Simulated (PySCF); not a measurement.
Donors bound to In(CH3)3. Gas-phase values, no solvent. One relaxed conformer stands for each flexible species; it need not be the lowest. Strings in code marks are SMILES.

The four lowest singlet excitations (Tamm–Dancoff). These are PBE-D3(BJ)/def2-TZVP // B3LYP-D3(BJ)/def2-SVP (PySCF) values and carry that method's errors. Excitations are Tamm–Dancoff values on a coarser integration grid. The basis has no diffuse functions, so Rydberg states are missing or too high.

| state | energy (eV) | wavelength (nm) | oscillator strength |
|---|---|---|---|
| S1 | 3.44 | 361 | 0.000 |
| S2 | 3.46 | 359 | 0.003 |
| S3 | 3.46 | 359 | 0.003 |
| S4 | 3.58 | 347 | 0.051 |

Q: Say which member gives these states.
(A) [In(CH3)3(NH3)]
(B) [In(CH3)3(CH3CN)]
(C) [In(CH3)3(NCH)]
(D) `CO`

A: C, [In(CH3)3(NCH)]
